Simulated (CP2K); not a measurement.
**C2H2F4 (norflurane) at r2SCAN/cc-pVDZ**

Aim: the vertical ionisation energy of C2H2F4 (norflurane) at r2SCAN/cc-pVDZ, from 2 runs. 

Program for the calculation: CP2K 2026.2.

1 further run of the same task is left out (it didn't finish).

## Step 1: Starting point

C2H2F4 has 8 atoms, charge 0, and is taken as a singlet. SMILES: `FCC(F)(F)F`. The shape is that of a PBE0-D4/def2-TZVP optimisation.

Bond lengths: F1–C2 1.364 Å, C2–C3 1.514 Å, C3–F4 1.332 Å, C3–F5 1.339 Å, C3–F6 1.332 Å, C2–H7 1.092 Å, C2–H8 1.092 Å. Some angles: F1–C2–C3 109.8°, C2–C3–F4 111.9°, C2–C3–F5 108.9°, C2–C3–F6 111.9°, F4–C3–F5 108.1°, F4–C3–F6 107.9°, F5–C3–F6 108.1°, F1–C2–H7 109.7°, F1–C2–H8 109.7°, C3–C2–H7 108.6°.

## Step 2: A single-point energy at r2SCAN/cc-pVDZ

molecule.xyz

```xyz
8

F     -0.224600    -1.506500     0.915200
C     -0.211200    -0.737800    -0.211700
C      0.211200     0.674300     0.135500
F      1.434400     0.711300     0.662400
F      0.217100     1.411800    -0.982100
F     -0.624600     1.243600     1.002900
H      0.502000    -1.148600    -0.930100
H     -1.212300    -0.705100    -0.647900
```

job.inp

```
&FORCE_EVAL
   METHOD QS
   &DFT
      BASIS_SET_FILE_NAME ./cc_pvdz.basis
      POTENTIAL_FILE_NAME POTENTIAL
      &QS
         METHOD GAPW
         EPS_DEFAULT 1.0E-10
      &END
      &MGRID
         CUTOFF 280
         REL_CUTOFF 50
         NGRIDS 4
      &END
      # cluster boundary conditions
      &POISSON
         PERIODIC NONE
         POISSON_SOLVER MULTIPOLE
      &END
      &SCF
         SCF_GUESS ATOMIC
         EPS_SCF 1.0E-06
         MAX_SCF 40
         &OT
            MINIMIZER DIIS
            PRECONDITIONER FULL_ALL
         &END
         &OUTER_SCF
            EPS_SCF 1.0E-06
            MAX_SCF 10
         &END
      &END
      &XC
         &XC_FUNCTIONAL
            &MGGA_X_R2SCAN
            &END
            &MGGA_C_R2SCAN
            &END
         &END
      &END
      &PRINT
         &MOMENTS
            PERIODIC F
            REFERENCE COM
            MAX_MOMENT 1
         &END
         &MO_CUBES
            NLUMO 5
            NHOMO -1
            WRITE_CUBE F
         &END
         &LOWDIN ON
         &END
         &HIRSHFELD OFF
         &END
         &MO_MOLDEN ON
            NDIGITS 8
            NLUMO 5
         &END
      &END
   &END
   &SUBSYS
      &CELL
         ABC 9.6 9.9 9
         PERIODIC NONE
      &END
      &TOPOLOGY
         COORD_FILE_NAME molecule.xyz
         COORD_FILE_FORMAT XYZ
         &CENTER_COORDINATES
         &END
      &END
      &KIND F
         BASIS_SET cc-pVDZ
         POTENTIAL ALL
         LEBEDEV_GRID 194
         RADIAL_GRID 100
      &END
      &KIND C
         BASIS_SET cc-pVDZ
         POTENTIAL ALL
         LEBEDEV_GRID 194
         RADIAL_GRID 100
      &END
      &KIND H
         BASIS_SET cc-pVDZ
         POTENTIAL ALL
         LEBEDEV_GRID 194
         RADIAL_GRID 100
      &END
   &END
&END
&GLOBAL
   PROJECT_NAME job
   RUN_TYPE ENERGY
   PRINT_LEVEL MEDIUM
&END
```

On the command line:

```bash
$ OMP_NUM_THREADS=1 cp2k.psmp job.inp > job.out
```

Output:

```text
CP2K| version string:                                       CP2K version 2026.2
[...]
 GLOBAL| Method name                                                        CP2K
[...]
 GLOBAL| Run type                                                         ENERGY
[...]
 DFT| Spin restricted Kohn-Sham (RKS) calculation                            RKS
 DFT| Multiplicity                                                             1
[...]
 DFT| Charge                                                                   0
[...]
 FUNCTIONAL| MGGA_X_R2SCAN:
[...]
 FUNCTIONAL| MGGA_C_R2SCAN:
[...]
 QS| Method:                                                                GAPW
[...]
 QS| Density cutoff [a.u.]:                                                140.0
[...]
 QS| Relative density cutoff [a.u.]:                                        25.0
[...]
                             - Atoms:                                          8
[...]
                             - Spherical basis functions:                     94
[...]
 Number of electrons:                                                         50
[...]
     1 OT DIIS     0.15E+00    1.1     0.33211614      -454.3757196556 -4.54E+02
[...]
     6 OT DIIS     0.15E+00    1.2     0.00000077      -476.6039282686 -8.15E-10
  *** SCF run converged in     6 steps ***
[...]
  Overlap energy of the core charge distribution:               0.00000179480325
  Self energy of the core charge distribution:               -479.29999989503398
  Core Hamiltonian energy:                                    -32.18997490136163
  Hartree energy:                                             103.62004586443619
  Exchange-correlation energy:                                -18.42334462788873
[...]
 WARNING : did not converge in ot_eigensolver
 number of iterations          299  exceeded maximum
 current gradient / target gradient   1.8950634099076632E-004  /    1.0000000000000001E-005
[...]
                     Mulliken Population Analysis
 #  Atom  Element  Kind  Atomic population                           Net charge
       1     F        1          9.225265                             -0.225265
       2     C        2          5.804655                              0.195345
       3     C        2          5.569063                              0.430937
       4     F        1          9.162390                             -0.162390
       5     F        1          9.174053                             -0.174053
       6     F        1          9.162374                             -0.162374
       7     H        3          0.951150                              0.048850
       8     H        3          0.951050                              0.048950
 # Total charge                             50.000000                  0.000000
[...]
  Dipole moment [Debye]
    X= -0.4565975E+00 Y= -0.7644364E+00 Z= -0.1570244E+01  Total=      1.8051349
[...]
 WARNING : did not converge in ot_eigensolver
 number of iterations          299  exceeded maximum
 current gradient / target gradient   1.8950634589128917E-004  /    1.0000000000000001E-005
[...]
 HOMO - LUMO gap [eV] :    9.954389
 ENERGY| Total FORCE_EVAL ( QS ) energy [hartree]           -476.603928268646655
[...]
```

Wall time 57 s (1 thread of Arm Neoverse V2, shared host); peak memory 0.53 GiB.

## Step 3: The doublet cation, same level

molecule.xyz is that of step 2.

job.inp

```
&GLOBAL
  PROJECT job
  RUN_TYPE ENERGY
  PRINT_LEVEL MEDIUM
&END GLOBAL
&FORCE_EVAL
  METHOD QS
  &DFT
    BASIS_SET_FILE_NAME ./cc_pvdz.basis
    POTENTIAL_FILE_NAME POTENTIAL
    CHARGE 1
    MULTIPLICITY 2
    LSD T
    &QS
      METHOD GAPW
      EPS_DEFAULT 1.0E-10
    &END QS
    &MGRID
      CUTOFF 280
      REL_CUTOFF 50
      NGRIDS 4
    &END MGRID
    # cluster boundary conditions
    &POISSON
      PERIODIC NONE
      POISSON_SOLVER MULTIPOLE
    &END POISSON
    # self-consistent field
    &SCF
      SCF_GUESS ATOMIC
      EPS_SCF 1.0E-06
      MAX_SCF 40
      &OT ON
        MINIMIZER CG
        PRECONDITIONER FULL_SINGLE_INVERSE
        LINESEARCH 3PNT
      &END OT
      &OUTER_SCF
        EPS_SCF 1.0E-06
        MAX_SCF 10
      &END OUTER_SCF
    &END SCF
    # exchange and correlation
    &XC
      &XC_FUNCTIONAL
        &MGGA_X_R2SCAN
        &END MGGA_X_R2SCAN
        &MGGA_C_R2SCAN
        &END MGGA_C_R2SCAN
      &END XC_FUNCTIONAL
    &END XC
    # extra output
    &PRINT
      &MOMENTS
        PERIODIC F
        REFERENCE COM
        MAX_MOMENT 1
      &END MOMENTS
      &MO_CUBES
        NLUMO 3
        NHOMO -1
        WRITE_CUBE F
      &END MO_CUBES
      &LOWDIN ON
      &END LOWDIN
      &HIRSHFELD OFF
      &END HIRSHFELD
    &END PRINT
  &END DFT
  &SUBSYS
    &CELL
      ABC [angstrom] 9.6 9.9 9
      PERIODIC NONE
    &END CELL
    &TOPOLOGY
      COORD_FILE_NAME molecule.xyz
      COORD_FILE_FORMAT XYZ
      &CENTER_COORDINATES
      &END CENTER_COORDINATES
    &END TOPOLOGY
    &KIND F
      BASIS_SET cc-pVDZ
      POTENTIAL ALL
      LEBEDEV_GRID 194
      RADIAL_GRID 100
    &END KIND
    &KIND C
      BASIS_SET cc-pVDZ
      POTENTIAL ALL
      LEBEDEV_GRID 194
      RADIAL_GRID 100
    &END KIND
    &KIND H
      BASIS_SET cc-pVDZ
      POTENTIAL ALL
      LEBEDEV_GRID 194
      RADIAL_GRID 100
    &END KIND
  &END SUBSYS
&END FORCE_EVAL
```

On the command line:

```bash
$ OMP_NUM_THREADS=1 cp2k.psmp -i job.inp > job.out 2>&1
```

Output (excerpt; [...] marks lines left out):

```text
CP2K| version string:                                       CP2K version 2026.2
[...]
 GLOBAL| Method name                                                        CP2K
[...]
 GLOBAL| Run type                                                         ENERGY
[...]
 DFT| Spin unrestricted (spin-polarized) Kohn-Sham calculation               UKS
 DFT| Multiplicity                                                             2
[...]
 DFT| Charge                                                                   1
[...]
 FUNCTIONAL| MGGA_X_R2SCAN:
[...]
 FUNCTIONAL| MGGA_C_R2SCAN:
[...]
 QS| Method:                                                                GAPW
[...]
 QS| Density cutoff [a.u.]:                                                140.0
[...]
 QS| Relative density cutoff [a.u.]:                                        25.0
[...]
                             - Atoms:                                          8
[...]
                             - Spherical basis functions:                     94
[...]
 Number of electrons:                                                         25
[...]
     1 OT CG       0.64E-01    2.0     0.25816956      -448.1880557280 -4.48E+02
[...]
    23 OT CG       0.23E-02    2.3     0.00000081      -476.1474907220 -5.85E-12
  *** SCF run converged in    23 steps ***
[...]
  Overlap energy of the core charge distribution:               0.00000179480325
  Self energy of the core charge distribution:               -479.29999989503398
  Core Hamiltonian energy:                                    -32.92894833793392
  Hartree energy:                                             104.51595888642659
  Exchange-correlation energy:                                -17.99701402808075
[...]
                     Mulliken Population Analysis
 #  Atom  Element  Kind  Atomic population (alpha,beta) Net charge  Spin moment
       1     F        1         4.645181     4.338131     0.016688     0.307051
       2     C        2         2.966433     2.815174     0.218393     0.151260
       3     C        2         2.809253     2.714750     0.475997     0.094502
       4     F        1         4.576003     4.446529    -0.022532     0.129475
       5     F        1         4.578881     4.454884    -0.033765     0.123997
[...]
 HOMO - LUMO gap [eV] :    0.618474
 ENERGY| Total FORCE_EVAL ( QS ) energy [hartree]           -476.147490722018347
[...]
```

It took 20 min on 1 thread of Arm Neoverse V2, shared host; peak memory 0.67 GiB.

## Step 4: Results

Level: r2SCAN/cc-pVDZ.

```
                                          quantity          value
                      singlet C2H2F4: total energy  -476.60393 Eh
                     singlet C2H2F4: dipole moment         1.81 D
                       singlet C2H2F4: HOMO energy       -8.67 eV
                       singlet C2H2F4: LUMO energy        1.29 eV
                     singlet C2H2F4: HOMO–LUMO gap        9.95 eV
                      doublet cation: total energy  -476.14749 Eh
doublet cation: HOMO energy (highest over α and β)      -16.73 eV
 doublet cation: LUMO energy (lowest over α and β)      -16.11 eV
                              doublet cation: ⟨S²⟩          0.752
vertical ionisation energy (to the doublet cation)      12.420 eV
```

The vertical ionisation energy comes to 12.42 eV (286 kcal/mol). The negative HOMO energy of the first species, 8.67 eV, lies 3.75 eV below that difference.
